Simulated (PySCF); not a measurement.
# One shape, several levels: C4H6 (Bicyclo[1.1.0]butane)

We compute a comparison of 5 runs (HF/STO-3G, PBE0/def2-SVP, PBE0/pcseg-1, wB97X/6-311G**, PBE/def2-TZVP) of C4H6 (Bicyclo[1.1.0]butane). Input form: a Python script.

The results are computed with PySCF 2.14.0.

## 1. The structure to begin with

C4H6: 10 atoms, total charge 0, spin state singlet. As SMILES, `C1C2CC12`. Geometry: relaxed at PBE0-D4/def2-TZVP.

Bond lengths: C1–C2 1.489 Å, C2–C3 1.489 Å, C1–C4 1.489 Å, C2–C4 1.478 Å, C3–C4 1.489 Å, C1–H5 1.086 Å, C1–H6 1.091 Å, C2–H7 1.078 Å, C3–H8 1.091 Å, C3–H9 1.086 Å, C4–H10 1.078 Å. Some angles: C1–C2–C3 98.3°, C1–C2–C4 60.3°, C3–C2–C4 60.3°, C2–C1–C4 59.5°, C2–C3–C4 59.5°, C1–C4–C2 60.3°, C1–C4–C3 98.3°, C2–C4–C3 60.3°, C1–C2–H7 130.1°, C3–C2–H7 130.1°.

## 2. Energy and gradient at HF/STO-3G (run 1)

input.py reads:

```python
# Bicyclo[1.1.0]butane
import pyscf.grad
from pyscf import gto

mol = gto.M(
    atom=[
    ('C', (-0.500360, 0.926240, -0.506260)),
    ('C', (-0.480080, -0.553570, -0.339790)),
    ('C', (0.234320, -0.614330, 0.965540)),
    ('C', (0.762290, 0.222750, -0.147350)),
    ('H', (-0.581140, 1.306650, -1.520300)),
    ('H', (-0.999060, 1.537560, 0.247130)),
    ('H', (-0.700790, -1.335320, -1.047900)),
    ('H', (-0.206710, -0.123920, 1.834450)),
    ('H', (0.771970, -1.530770, 1.190450)),
    ('H', (1.699560, 0.164700, -0.675970)),
],
    basis='sto-3g',
    verbose=4,
    max_memory=1860,
)

calc0 = mol.RHF()
calc0.conv_tol = 1e-10
calc0.kernel()
if not calc0.converged:
    calc0 = calc0.newton().run(calc0.mo_coeff, calc0.mo_occ)

energy = calc0.e_tot
print('E(%s) = %.9f' % ('HF', energy))
grad = calc0.Gradients().kernel()
calc0.analyze()
```

The run is started by

```
$ OMP_NUM_THREADS=1 python input.py
```

Log:

```text
PySCF version 2.14.0

[... 60 lines left out ...]
converged SCF energy = -152.999679649678
[... 16 lines left out ...]
Two-electron Energy =                  167.739728945736658
[... 5 lines left out ...]
MO #2   energy= -11.0570490304779  occ= 2
[... 3 lines left out ...]
MO #6   energy= -0.890075974210585 occ= 2
[... 3 lines left out ...]
MO #10  energy= -0.555131587721257 occ= 2
[... 3 lines left out ...]
MO #14  energy= -0.397261819027691 occ= 2
[... 3 lines left out ...]
MO #18  energy= 0.592514318957224  occ= 0
[... 3 lines left out ...]
MO #22  energy= 0.723089598697085  occ= 0
[... 3 lines left out ...]
MO #26  energy= 0.918458086136656  occ= 0
[... 39 lines left out ...]
Dipole moment(X, Y, Z, Debye):  0.28173, -0.33040, -0.48647
```

Wall time 1.4 s (1 thread of Arm Neoverse V1, shared host); peak memory 0.12 GiB.

## 3. Energy and forces at PBE0/def2-SVP (run 2)

input.py reads:

```python
from pyscf import gto, dft

molecule = gto.M(
    atom='''
C     -0.500360     0.926240    -0.506260
C     -0.480080    -0.553570    -0.339790
C      0.234320    -0.614330     0.965540
C      0.762290     0.222750    -0.147350
H     -0.581140     1.306650    -1.520300
H     -0.999060     1.537560     0.247130
H     -0.700790    -1.335320    -1.047900
H     -0.206710    -0.123920     1.834450
H      0.771970    -1.530770     1.190450
H      1.699560     0.164700    -0.675970
''',
    verbose=4,
    spin=0,
    charge=0,
    max_memory=1860,
    basis='def2-svp',
)

calc0 = dft.RKS(molecule)
calc0.xc = 'pbe0'
calc0.conv_tol = 1e-10
calc0.grids.level = 5
calc0.kernel()
if not calc0.converged:
    calc0 = calc0.newton().run(calc0.mo_coeff, calc0.mo_occ)

energy = calc0.e_tot
print('Final energy', energy)
grad = calc0.nuc_grad_method().kernel()
calc0.analyze()
```

The run is started by

```
$ OMP_NUM_THREADS=1 python input.py
```

Log:

```text
PySCF version 2.14.0

[... 93 lines left out ...]
Two-electron Energy =                  166.697862900059420
[... 12 lines left out ...]
MO #9   energy= -0.533654017264562 occ= 2
[... 10 lines left out ...]
MO #20  energy= 0.136552952806242  occ= 0
[... 10 lines left out ...]
MO #31  energy= 0.513688752001547  occ= 0
[... 10 lines left out ...]
MO #42  energy= 0.723810982433304  occ= 0
[... 10 lines left out ...]
MO #53  energy= 1.48337142376134   occ= 0
[... 10 lines left out ...]
MO #64  energy= 1.91678813807876   occ= 0
[... 10 lines left out ...]
MO #75  energy= 2.37427754357766   occ= 0
[... 10 lines left out ...]
MO #86  energy= 3.27681398687129   occ= 0
[... 99 lines left out ...]
Dipole moment(X, Y, Z, Debye):  0.33102, -0.38819, -0.57156
```

Wall time 26 s (1 thread of Arm Neoverse V1, shared host); peak memory 0.86 GiB.

Run 3 isn't shown in full; the table further down has it.

## 4. Energy and gradient at wB97X/6-311G(d,p) (run 4)

input.py reads:

```python
# Bicyclo[1.1.0]butane
import pyscf.grad
from pyscf import gto, dft

mol = gto.Mole()
mol.atom = '''
C   -0.500360   0.926240  -0.506260
C   -0.480080  -0.553570  -0.339790
C    0.234320  -0.614330   0.965540
C    0.762290   0.222750  -0.147350
H   -0.581140   1.306650  -1.520300
H   -0.999060   1.537560   0.247130
H   -0.700790  -1.335320  -1.047900
H   -0.206710  -0.123920   1.834450
H    0.771970  -1.530770   1.190450
H    1.699560   0.164700  -0.675970
'''
mol.verbose = 4
mol.max_memory = 1860
mol.basis = '6-311g**'
mol.build()

myscf = dft.RKS(mol, xc='wb97x')
myscf.conv_tol = 1e-10
myscf.grids.level = 5
myscf.kernel()
if not myscf.converged:
    myscf = myscf.newton().run(myscf.mo_coeff, myscf.mo_occ)

etot = myscf.e_tot
print('E(%s) = %.9f' % ('WB97X', etot))
grad = myscf.Gradients().kernel()
myscf.analyze()
```

The run is started by

```
$ OMP_NUM_THREADS=1 python input.py
```

Log:

```text
PySCF version 2.14.0

[... 93 lines left out ...]
Nuclear Repulsion Energy =             116.967317465133917
[... 15 lines left out ...]
MO #10  energy= -0.540477933193638 occ= 2
[... 13 lines left out ...]
MO #24  energy= 0.303696073257859  occ= 0
[... 13 lines left out ...]
MO #38  energy= 0.682908243566529  occ= 0
[... 13 lines left out ...]
MO #52  energy= 1.35805014059675   occ= 0
[... 13 lines left out ...]
MO #66  energy= 1.84460071414576   occ= 0
[... 13 lines left out ...]
MO #80  energy= 2.44899846144563   occ= 0
[... 13 lines left out ...]
MO #94  energy= 3.07927932728707   occ= 0
[... 13 lines left out ...]
MO #108 energy= 24.1486963941753   occ= 0
[... 121 lines left out ...]
Dipole moment(X, Y, Z, Debye):  0.32823, -0.38493, -0.56675
```

It took 65 s on 1 thread of Arm Neoverse V1, shared host; peak memory 1.1 GiB.

## 5. Energy and forces at PBE/def2-TZVP (run 5)

job.py reads:

```python
# Bicyclo[1.1.0]butane
import pyscf.grad
from pyscf import gto, dft

mol = gto.M(
    atom=[
    ('C', (-0.500360, 0.926240, -0.506260)),
    ('C', (-0.480080, -0.553570, -0.339790)),
    ('C', (0.234320, -0.614330, 0.965540)),
    ('C', (0.762290, 0.222750, -0.147350)),
    ('H', (-0.581140, 1.306650, -1.520300)),
    ('H', (-0.999060, 1.537560, 0.247130)),
    ('H', (-0.700790, -1.335320, -1.047900)),
    ('H', (-0.206710, -0.123920, 1.834450)),
    ('H', (0.771970, -1.530770, 1.190450)),
    ('H', (1.699560, 0.164700, -0.675970)),
],
    max_memory=1860,
    basis='def2-tzvp',
    verbose=4,
)

mf = dft.RKS(mol)
mf.xc = 'pbe'
mf.conv_tol = 1e-10
mf.grids.level = 5
mf.kernel()
if not mf.converged:
    mf = mf.newton().run(mf.mo_coeff, mf.mo_occ)

energy = mf.e_tot
print('E(%s) = %.9f' % ('PBE', energy))
grad = mf.Gradients().kernel()
dip = mf.dip_moment()
pop, q = mf.mulliken_pop()
```

The run is started by

```
$ OMP_NUM_THREADS=1 python job.py
```

Log:

```text
PySCF version 2.14.0

[... 81 lines left out ...]
converged SCF energy = -155.792462767741
[... 13 lines left out ...]
Dipole moment(X, Y, Z, Debye):  0.31389, -0.36814, -0.54203
[... 171 lines left out ...]
charge of    9H =      0.12249
```

Run time: 85 s. Hardware: 1 thread of Arm Neoverse V1, shared host; peak memory 2 GiB.

## 6. All runs side by side

```csv
run,level,integration grid,energy (Eh),dipole moment (D),HOMO energy (eV),LUMO energy (eV),wall time
1,HF/STO-3G,–,-152.999680,0.65,-8.42,11.20,1.4 s
2,PBE0/def2-SVP,5,-155.653752,0.77,-7.02,2.24,26 s
3,PBE0/pcseg-1,5,-155.728771,0.81,-7.08,1.76,26 s
4,wB97X/6-311G**,5,-155.950219,0.76,-9.36,3.83,65 s
5,PBE/def2-TZVP,5,-155.792463,0.73,-5.84,0.95,85 s
```

## 7. Outcome

```
                       quantity          value
            run 5: total energy  -155.79246 Eh
           run 5: dipole moment         0.73 D
             run 5: HOMO energy       -5.84 eV
             run 5: LUMO energy        0.95 eV
           run 5: HOMO–LUMO gap        6.79 eV
run 5: largest force on an atom     0.430 eV/Å
```

**Reading.** The dipole moment (its size) runs from 0.65 D (HF/STO-3G) to 0.81 D (PBE0/pcseg-1). The two ends differ in method and basis. The HOMO–LUMO gap runs from 6.79 eV (PBE/def2-TZVP) to 19.62 eV (HF/STO-3G). Totals of different functionals can't be ranked against each other. In run 1 the basis is minimal, so the values are rough. All runs together took 3.4 min, the longest 85 s.
